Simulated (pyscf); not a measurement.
This saddle point was located with ωB97X-D3(BJ)/def2-SVP in PySCF.

```xyz
8

Ge     1.0197    -0.3696    -0.9774
Cl    -0.8615    -0.1935    -2.1987
H      0.4061     2.8945     0.5124
H      0.5215    -1.6024    -0.0832
N      0.0290     0.6994     0.5226
H      0.2973     1.9952     0.4693
H      0.2149     0.5006     1.5103
H     -0.9834     0.7280     0.3567
```
Charge 0, spin multiplicity 2.

Surface: doublet, charge 0. Lowest wavenumbers (cm⁻¹): 1659i, 103, 176, 254, 340.

Question: What reaction is this the transition state of?

Answer: Cl–GeH: [singlet] + H atom (H•) + ammonia (NH₃) <-> H₂N–GeH•–Cl + hydrogen (H₂), the abstraction of an N–H hydrogen by the H atom from ammonia bound to the germylene, read from left to right: H–N broken and Ge–N, H–H formed. At ωB97M-D3(BJ)/def2-TZVP it lies -7.5 kcal/mol from the left side and +42.6 kcal/mol from the right (each side as separated species at their lowest minima found). On the reactant side the descent ends in an adduct with a Ge–N contact (not fully relaxed), 26.3 kcal/mol under the separated species and 17.2 kcal/mol under the saddle at ωB97X-D3(BJ)/def2-TZVP. At ωB97M-D3(BJ) the saddle lies under the separated reactants, which points to a path from their complex (located at ωB97X-D3(BJ) alone). What is counted as formed (Ge–N) is already present as a longer contact in the reactant adduct; forming that adduct is a step of its own. One saddle was located; it need not be the lowest between these sides. Elements up to Kr have no core potential and no relativistic terms here.
